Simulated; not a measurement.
An input:

```yaml
crystal:
  lattice:
    - [-1.9548354429, 1.9585143008, 1.5888688404]
    - [1.9585143008, -1.9548354429, 1.5888688404]
    - [1.9535600916, 1.9535600916, -1.5844094465]
  atoms:
    - { symbol: Pa, position: [0.0, 0.0, 0.0] }
hamiltonian:
  xc: pbesol
  pseudopotentials:
    kind: paw_fr
    paw:
      Pa: "pseudopotentials/Pa.paw"
basis:
  ecutwfc: 420
  fft_grid_basis: typed
kpoints:
  mp_grid: { grid: [13, 13, 11], shift: [0, 0, 0] }
magnetization:
  noncollinear: true
  spin_orbit: true
scf:
  occupations: { method: fermi_dirac, width: 0.1 }
```

Terminal output

```
Warning: the record states the generating functional pbe (its physics header spells it `PBE`), which answers neither for hamiltonian.xc's functional nor for the pbesol family's — results may be inconsistent (PPs are generated against a specific XC)
band count auto-derived: 32 (N_el = 13.0; filled up to band 13; 22 by the electrons, moments and atoms)
Engine: dft, x86_64-unknown-linux-gnu
Pseudopotentials: kind: paw_fr
Pseudopotential: Pa, paw_fr, valence charge 13, recommended cutoff 420 eV (normal) 
Functional definition: PBEsol
  exchange = pbesol_x
  correlation = pbesol_c
non-collinear run that drives no moment, with spin-orbit: no starting moment large enough to seed its density (crystal.atoms[].spin), no starting occupations that ask for one, no magnetisation constraint and no magnetic field, so the semilocal B_xc is pinned to zero
Crystal: 1 atoms, lattice volume = 24.317 Å³
Basis set: ecut = 420 eV, 493 PW (Γ)
Bands: 32, of which v1, the nominal top of the filled ones, is band 13 counted from 1 (12 counted from 0)
Symmetry: 4 space group operations + 4 with time reversal
Magnetic group: BNS 12.59 (UNI 66), of the structure as read, at distance tolerance 2.9e-5 Å
k-points: 504 of 1859
Projection manifold: j_resolved (fully-relativistic pseudo-atomic orbitals)
Non-local potential: Pa, projectors of the file, l = 0: 3, l = 1: 4, l = 2: 4, l = 3: 6
PAW form: soft (Blöchl's): semilocal exchange-correlation on the pseudo side does not see the compensation charge
PAW frozen core: Pa, regenerated for the run's functional, and the local potential with it (the file was generated under x = pbe(κ = 0.804, μ = 0.2195149727645171), c = pbe(β = 0.06672455060314922))
PAW one-centre angular grid: Pa, 590 points (default); XC on 64 Gauss nodes
Initial density: superposition of atomic densities (chi_scale 0.1, normalization cell)
Initial wavefunctions: pseudopotential atomic-orbital guess
Functional: x = pbesol(κ = 0.804, μ = 0.12345679012345678), c = pbesol(β = 0.046)
SCF iter   1: F=—  HF=-13544.628644 eV  |F-HF|=—  |Δ(HF+E_count)|=         —  Δρ=7.96e-2  dr2=1.87e0  dr2_m=0.00e0 (ungated)  ethr=3.10e-3  |M|=0.00e0 ∫|m|=0.00e0 μB  |m|>n=0.0e0 m-floor=0.0e0 τ_xc=0.0e0  β_m=0.30  ⟨swp⟩=5.8  Hψ=42144  notcnv=0  defer=206
SCF iter   2: F=—  HF=-13544.294821 eV  |F-HF|=—  |Δ(HF+E_count)|=   3.34e-1  Δρ=5.15e-2  dr2=7.95e-1  dr2_m=0.00e0 (ungated)  ethr=3.10e-3  |M|=0.00e0 ∫|m|=0.00e0 μB  |m|>n=0.0e0 m-floor=0.0e0 τ_xc=0.0e0  β_m=0.55  ⟨swp⟩=2.4  Hψ=14367  notcnv=0  defer=1972
SCF iter   3: F=—  HF=-13544.047777 eV  |F-HF|=—  |Δ(HF+E_count)|=   2.47e-1  Δρ=1.44e-2  dr2=4.53e-2  dr2_m=0.00e0 (ungated)  ethr=3.10e-3  |M|=0.00e0 ∫|m|=0.00e0 μB  |m|>n=0.0e0 m-floor=0.0e0 τ_xc=0.0e0  β_m=0.74  ⟨swp⟩=2.4  Hψ=14429  notcnv=0  defer=1972
SCF iter   4: F=—  HF=-13544.054399 eV  |F-HF|=—  |Δ(HF+E_count)|=   6.62e-3  Δρ=5.26e-3  dr2=7.68e-3  dr2_m=0.00e0 (ungated)  ethr=3.49e-4  |M|=0.00e0 ∫|m|=0.00e0 μB  |m|>n=0.0e0 m-floor=0.0e0 τ_xc=0.0e0  β_m=0.70  ⟨swp⟩=2.3  Hψ=14982  notcnv=0  defer=1728
SCF iter   5: F=—  HF=-13544.052282 eV  |F-HF|=—  |Δ(HF+E_count)|=   2.12e-3  Δρ=9.51e-4  dr2=2.45e-4  dr2_m=0.00e0 (ungated)  ethr=5.91e-5  |M|=0.00e0 ∫|m|=0.00e0 μB  |m|>n=0.0e0 m-floor=0.0e0 τ_xc=0.0e0  β_m=0.77  ⟨swp⟩=2.6  Hψ=11443  notcnv=0  defer=1708
SCF iter   6: F=—  HF=-13544.052221 eV  |F-HF|=—  |Δ(HF+E_count)|=   6.14e-5  Δρ=1.09e-4  dr2=2.90e-6  dr2_m=0.00e0 (ungated)  ethr=1.88e-6  |M|=0.00e0 ∫|m|=0.00e0 μB  |m|>n=0.0e0 m-floor=0.0e0 τ_xc=0.0e0  β_m=0.70  ⟨swp⟩=2.3  Hψ=10370  notcnv=0  defer=1706
SCF iter   7: F=—  HF=-13544.052220 eV  |F-HF|=—  |Δ(HF+E_count)|=   2.80e-7  Δρ=3.46e-5  dr2=3.21e-7  dr2_m=0.00e0 (ungated)  ethr=2.23e-8  |M|=0.00e0 ∫|m|=0.00e0 μB  |m|>n=0.0e0 m-floor=0.0e0 τ_xc=0.0e0  β_m=0.70  ⟨swp⟩=2.0  Hψ=10729  notcnv=0  defer=1706
SCF iter   8: F=-13544.052220 eV  HF=-13544.052220 eV  |F-HF|=5.08e-9  |Δ(HF+E_count)|=   7.74e-8  Δρ=5.14e-6  dr2=6.94e-9  dr2_m=0.00e0 (ungated)  ethr=7.69e-10  |M|=0.00e0 ∫|m|=0.00e0 μB  |m|>n=0.0e0 m-floor=0.0e0 τ_xc=0.0e0  ⟨swp⟩=2.0  Hψ=13456  notcnv=0
SCF 1 converged in 8 iterations: F = -13544.052220 eV  dr2 = 6.94e-9
SCF converged after 8 iterations
Magnetization: |M| = 0.0000 μB,  M = (+0.0000, +0.0000, +0.0000) μB
Absolute magnetization: 0.0000 μB (∫|m|)
  site 0: m = (+0.0000, +0.0000, +0.0000) μB, |m| = 0.0000 μB  (R = 1.31 Å)
Free energy (F): -13544.052220 eV
Harris-Foulkes:  -13544.052220 eV  (|F-HF|=5.08e-9)
Internal energy: -13543.974443 eV  (E = F + TS)
E sigma→0 (E₀):  -13544.013332 eV
Entropy (-TS):   -0.077777 eV (-77.777 meV/atom)
Fermi energy:    20.487421 eV
--- Per-component energies (eV) ---
  E_band       = 63.439800
  E_kinetic    = 252.141541
  E_local      = -276.760028  (includes V_loc(G=0)·N_el)
  E_nonlocal   = 190.143167
  E_hartree    = 90.991635
  E_xc         = -235.121480
  E_vxc        = -180.366895  (∫ρ·V_xc dr)
  E_paw        = -12354.632788  (= ΣΔE_a)
  E_vpaw       = -103.702818  (= ΣTr[D̂ρ^β])
  E_aug_tail   = 0.000003  (compensation charges beyond the density's cutoff)
  E_ewald      = -1210.892280
  E_core_change = 0.155786  (= ΣΔE_core)
  E_smearing   = -0.077777  (= −TS)
  E_closure    = 0.000000  (closes the sum)
  Σ components = -13544.052220   (vs F -13544.052220, Δ=0.00e0)
```

The run behind this took 10 s on 4 threads (processor not recorded). The program was a development build.
